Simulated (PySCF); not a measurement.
# PH3 (phosphine) at NEVPT2(2,2)/6-31G

What is the energy change on altering one bond length of PH3 (phosphine) at NEVPT2(2,2)/6-31G? 

Program for the calculation: PySCF 2.14.0.

6 further runs of the same task are left out: 6 set aside as unsound or not needed.

**1. Starting point**

PH3 has 4 atoms, charge 0, and is taken as a singlet. As SMILES, `P`. The shape is that of a PBE0-D4/def2-TZVP optimisation.

Bond lengths: P1–H2 1.420 Å, P1–H3 1.420 Å, P1–H4 1.420 Å. Angles: H2–P1–H3 93.1°, H2–P1–H4 93.1°, H3–P1–H4 93.1°.

**2. The energy at NEVPT2(2,2)/6-31G**

run.py reads:

```python
import numpy
from pyscf import gto, scf, mp, mcscf, mrpt

mol = gto.Mole()
mol.atom = '''
P      0.653845    -0.616996    -0.628901
H      1.192228    -0.064251     1.940749
H     -1.900120    -1.252888    -0.108092
H      0.054235     1.934135    -1.203567
'''
mol.basis = '6-31g'
mol.max_memory = 1860
mol.verbose = 3
mol.unit = 'bohr'
mol.spin = 0
mol.build()

calc0 = scf.RHF(mol)
calc0.conv_tol = 1e-10
calc0.kernel()
if not calc0.converged:
    calc0 = calc0.newton().run(calc0.mo_coeff, calc0.mo_occ)

pt = mp.MP2(scf.addons.convert_to_uhf(calc0)).run()
noons, natorbs = mcscf.addons.make_natural_orbitals(pt)
print('natural occupations', numpy.round(noons[:40], 4))
cas = mcscf.CASSCF(calc0, 2, 2)
cas.fix_spin_(ss=0.0)
cas.natorb = True
cas.kernel(natorbs)
e_pt2 = mrpt.NEVPT(cas).kernel()
e_final = cas.e_tot + e_pt2
print('Final energy', e_final)
```

On the command line:

```bash
$ OMP_NUM_THREADS=1 python run.py
```

The log of the run:

```text
converged SCF energy = -342.395714305145
E(UMP2) = -342.462891735388  E_corr = -0.0671774302430191
E(SCS-UMP2) = -342.470008041229  E_corr = -0.074293736083928
natural occupations [2.0000e+00 1.9999e+00 1.9999e+00 1.9998e+00 1.9998e+00 1.9906e+00
 1.9828e+00 1.9808e+00 1.9808e+00 1.7400e-02 1.7400e-02 1.2100e-02
 7.2000e-03 3.5000e-03 3.5000e-03 2.5000e-03 8.0000e-04 8.0000e-04
 4.0000e-04]
CASSCF energy = -342.412807828769
CASCI E = -342.412807828769  E(CI) = -1.60164863651966  S^2 = 0.0000000
Sr    (-1)',   E = -0.00000000026315
Si    (+1)',   E = -0.00000000001105
Sijrs (0)  ,   E = -0.04076092210511
Sijr  (+1) ,   E = -0.00187025016172
Srsi  (-1) ,   E = -0.00527332123892
Srs   (-2) ,   E = -0.00148368382610
Sij   (+2) ,   E = -0.00062795479356
Sir   (0)' ,   E = -0.00403146082016
Nevpt2 Energy = -0.054047593219767
Final energy -342.4668554219892
```

Wall time 0.8 s (1 thread of Arm Neoverse V2, shared host); peak memory 0.12 GiB.

**3. The distorted shape, same level**

job.py reads:

```python
import numpy
from pyscf import gto, scf, mp, mcscf, mrpt

mol = gto.M(
    atom='P 0.726755 -1.946477 0.032115; H 1.011655 -1.653977 1.391915; H -0.624745 -2.282977 0.307715; H 0.028700 1.023500 -0.636900',
    max_memory=1860,
    basis='6-31g',
    spin=0,
    verbose=4,
)

mf = mol.RHF()
mf.conv_tol = 1e-10
mf.kernel()
if not mf.converged:
    mf = mf.newton().run(mf.mo_coeff, mf.mo_occ)

pt = mp.MP2(scf.addons.convert_to_uhf(mf)).run()
noons, natorbs = mcscf.addons.make_natural_orbitals(pt)
print('natural occupations', numpy.round(noons[:40], 4))
cas = mcscf.CASSCF(mf, 2, 2)
cas.fix_spin_(ss=0.0)
cas.natorb = True
cas.kernel(natorbs)
e_pt2 = mrpt.NEVPT(cas).kernel()
etot = cas.e_tot + e_pt2
print('Final energy', etot)
```

On the command line:

```bash
$ OMP_NUM_THREADS=1 python job.py
```

The log of the run:

```text
PySCF version 2.14.0

[INPUT] num. atoms = 4
[INPUT] num. electrons = 18
[INPUT] charge = 0
[INPUT] spin (= nelec alpha-beta = 2S) = 0
[INPUT] symmetry False subgroup None
[INPUT] Mole.unit = angstrom
[INPUT] Symbol           X                Y                Z      unit          X                Y                Z       unit  Magmom
[INPUT]  1 P      0.726755000000  -1.946477000000   0.032115000000 AA    1.373367909658  -3.678308437765   0.060688554490 Bohr   0.0
[INPUT]  2 H      1.011655000000  -1.653977000000   1.391915000000 AA    1.911750882547  -3.125563546330   2.630338138674 Bohr   0.0
[INPUT]  3 H     -0.624745000000  -2.282977000000   0.307715000000 AA   -1.180596947691  -4.314201278681   0.581497074421 Bohr   0.0
[INPUT]  4 H      0.028700000000   1.023500000000  -0.636900000000 AA    0.054235139775   1.934134688492  -1.203566568735 Bohr   0.0

[... 44 lines left out ...]
converged SCF energy = -342.20875005989
[... 34 lines left out ...]
sorting_mo_energy = False
[... 20 lines left out ...]
1-step CASSCF converged in   3 macro ( 22 JK   8 micro) steps
[... 2 lines left out ...]
Natural orbital (expansion on meta-Lowdin AOs) in CAS space
[... 8 lines left out ...]
CASSCF energy = -342.313459120987
[... 2 lines left out ...]
******** <class 'pyscf.mrpt.nevpt2.NEVPT'> ********
NEVPT2 (1e+1e, 2o), ncore = 8, nvir = 9
root = 0
Natural occ [1.3625098 0.6374902]
Natural orbital (expansion on meta-Lowdin AOs) in CAS space
               #1        #2
0 P 1s          -0.00003  -0.00023
0 P 2s           0.00113   0.00146
0 P 3s          -0.01094   0.02636
[... 15 lines of this table left out ...]
3 H 2s           0.05592  -0.04320
<CAS-nat-orb|mo-hf>  9      9        0.99484087
<CAS-nat-orb|mo-hf>  10     10      -0.99014993
Sr    (-1)',   E = -0.00000000001045
Si    (+1)',   E = -0.00000000000462
Sijrs (0)  ,   E = -0.04281953428563
Sijr  (+1) ,   E = -0.00135085751816
Srsi  (-1) ,   E = -0.00483071794078
Srs   (-2) ,   E = -0.00007810446474
Sij   (+2) ,   E = -0.00012154460222
Sir   (0)' ,   E = -0.00355148579678
Nevpt2 Energy = -0.052752244623384
Final energy -342.3662113656104
```

Run time: 0.76 s. Hardware: 1 thread of Arm Neoverse V2, shared host; peak memory 0.12 GiB.

**4. Outcome**

Level: NEVPT2(2,2)/6-31G.

| quantity | value |
| --- | --- |
| first shape: total energy | -342.46686 Eh |
| first shape: dipole moment (Hartree–Fock density) | 1.22 D |
| first shape: HOMO energy (Hartree–Fock orbitals) | -10.53 eV |
| first shape: LUMO energy (Hartree–Fock orbitals) | 4.57 eV |
| first shape: HOMO–LUMO gap (Hartree–Fock orbitals) | 15.10 eV |
| distorted shape: total energy | -342.36621 Eh |
| distorted shape: dipole moment (Hartree–Fock density) | 2.25 D |
| distorted shape: HOMO energy (Hartree–Fock orbitals) | -8.26 eV |
| distorted shape: LUMO energy (Hartree–Fock orbitals) | -1.56 eV |
| distorted shape: HOMO–LUMO gap (Hartree–Fock orbitals) | 6.70 eV |
| energy change with the P1–H4 bond stretched from 1.420 to 3.123 Å | 2.739 eV |

What this shows: With the P1–H4 bond stretched from 1.420 to 3.123 Å the energy rises by 2.74 eV (264 kJ/mol). The first shape isn't relaxed at this level, so the change isn't measured from a minimum. 
